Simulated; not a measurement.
The input, for the program:

```yaml
crystal:
  periodic: [false, false, false]
  atoms:
    - {symbol: B, position_ang: [0.000000, -0.239602, 1.422188]}
    - {symbol: Al, position_ang: [0.000000, 0.113314, -0.602210]}
    - {symbol: H, position_ang: [0.000000, 0.483116, 2.660749]}
    - {symbol: H, position_ang: [0.000000, -0.946472, -1.794343]}
basis:
  gaussian: {orbitals: 6-31G}
correlation: {method: sc_nevpt2, electrons: outside_noble_gas, active_space: {window: {electrons: 8, orbitals: 10}, shells: [{species: Al, l: s, shell: 3}, {species: Al, l: p, shell: 3}, {species: B, l: s, shell: 2}, {species: B, l: p, shell: 2}, {species: H, l: s, shell: 1}]}}
```

```sh
$ dft run in.yaml --threads 1 --pin off --events-out ev --progress --plain --max-ram 2393MiB
```

Output:

```
561 factors; integrals over basis functions are off by at most 1.4e-7 eV
mean field evaluation 1: about -7279.7780 eV, gradient 9.0e0 eV
mean field evaluation 2: about -7279.7792 eV, gradient 9.0e0 eV
mean field evaluation 4: about -7280.4506 eV, gradient 1.4e0 eV
mean field evaluation 8: about -7280.4731 eV, gradient 4.6e-4 eV
mean field evaluation 16: about -7263.6035 eV, gradient 3.8e-2 eV
mean field evaluation 32: about -7278.8197 eV, gradient 7.9e-1 eV
mean field -7280.47306539 eV, -267.5524502713 hartree, gradient 4.3e-6 eV, S^2 0.000000; 3 other end points of the search recorded, 0 dependent functions left out; unrestricted orbitals would lower it
reference -7280.47306539 eV, -267.5524502713 hartree; 10, 10 occupied and 16, 16 virtual orbitals, 561 factors
state -7283.41542631 eV, -267.6605800407 hartree
state -7283.41542631 eV, -267.6605800407 hartree; corrected -7283.88353485 eV, -267.6777827122 hartree
Total energy: -7283.88353485 eV, -267.6777827122 hartree
Checks for a lower state left out: starts, orbital_swaps
```

For the same geometry and basis full CI lies 190.5 meV lower.

Ran on 1 thread of INTEL XEON PLATINUM 8581C, shared host: 3.3 s wall, 0.13 GiB peak host memory.

Hardware for the timed run behind this: one thread of Intel Xeon Platinum 8581C. The machine was shared, and the program was a development build.
